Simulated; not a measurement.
# A barrier at the coupled-cluster level

Start structure (C2H7NO, closed shell), relaxed at PBE0-D4/def2-TZVP:

H1  (0.526, -1.307, -0.579)
C2  (0.970, -1.208, 0.415)
C3  (0.911, 0.232, 0.802)
H4  (1.467, 0.919, 0.129)
O5  (0.323, 0.664, 1.758)
H6  (-1.587, 1.082, -0.059)
N7  (-1.425, 0.863, -1.036)
H8  (0.434, -1.827, 1.133)
H9  (2.013, -1.528, 0.341)
H10  (-1.390, 1.745, -1.533)
H11  (-2.242, 0.367, -1.371)
(Å)

The step: C₂H₄O (CC=O) + NH₃ → C₂H₄O (C=CO) + NH₃; bonds formed: H1–N7, O5–H6; bonds broken: H1–C2, H6–N7. Basis: def2-TZVPP and def2-QZVPP; cores frozen in the correlated methods. Extrapolation: Hartree–Fock as exp(−7.88 √X), correlation as X^−2.97. Energies below are by CCSD(T) at an estimated basis limit (MP2 extrapolated from triple and quadruple zeta, plus CCSD(T) − MP2 in triple zeta).

What are the electronic barrier and the energy of the step, from the start structure to the end structure? (An estimate is asked for; the value comes from the calculation.)

Computed: Barrier 34.64 kcal/mol; step energy 4.09 kcal/mol (uphill); reverse barrier, their difference, 30.55 kcal/mol. Barrier and step energy count from the start structure, the reverse barrier from the end structure.

The saddle point: One imaginary mode of 837i cm⁻¹.
```json
{"pair": "H1–N7", "start (Å)": "2.95", "saddle (Å)": "1.18", "end (Å)": "1.01"}
{"pair": "O5–H6", "start (Å)": "2.67", "saddle (Å)": "1.66", "end (Å)": "0.99"}
{"pair": "H1–C2", "start (Å)": "1.09", "saddle (Å)": "1.60", "end (Å)": "3.75"}
{"pair": "H6–N7", "start (Å)": "1.01", "saddle (Å)": "1.06", "end (Å)": "1.82"}
```

Zero-point energy (harmonic, PBE0-D4): ZPE is 57.59 kcal/mol at the start and 56.85 kcal/mol at the saddle, so the barrier goes from 34.64 to 33.90 kcal/mol.

No T1 diagnostic of these runs exceeds 0.016.

For scale, one of the runs: CCSD(T)/def2-TZVPP, 222 basis functions, launched by `dft run in.yaml --threads 4 --pin off --events-out ev --progress --plain --max-ram 9574MiB`. The run took 70 s on 4 CPU threads of an Arm Neoverse V2 (shared host), with 3.7 GiB of host memory at its peak.
